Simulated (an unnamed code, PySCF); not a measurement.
System: Bi (charge 0, quartet).

Property: ionisation energy (to the triplet state of charge +1; each state is the SCF solution reached for its spin), in eV. Correlated levels leave the core frozen unless marked. UHF or UKS for open shells. Spin-orbit coupling is left out. The frozen core is the preceding noble-gas configuration, with the filled d and f shells of earlier blocks. Past Kr the def2 sets carry scalar-relativistic core potentials. CBS marks a two-point X^-3 extrapolation of the correlation energy; Hartree-Fock from the larger set. [CCSD(T)-MP2]/basis is that difference in the basis named.

```csv
level,program,ionisation energy (eV),minus last row
PBE/def2-TZVPD,unnamed code,8.57,-0.07
wB97M-V/def2-TZVPD,unnamed code,8.52,-0.12
MP2/def2-TZVPPD,unnamed code,8.55,-0.09
"RI-MP2/CBS(def2-TZVPPD,def2-QZVPPD)",unnamed code,8.61,-0.03
CCSD/def2-QZVPPD,unnamed code,8.58,-0.06
"RI-MP2/CBS(def2-TZVPPD,def2-QZVPPD)+[CCSD(T)-MP2]/def2-QZVPPD",unnamed code,8.64,0.00
"CCSD(T)/CBS(def2-TZVPPD,def2-QZVPPD)",unnamed code,8.64,0.00
```

For comparison, minus the highest occupied orbital energy (PySCF): 5.63 eV at TPSSh/def2-TZVPD, 4.87 eV at M06-L/def2-TZVPD, 5.27 eV at BP86/def2-TZVPD.

The unnamed code is a first-principles code.
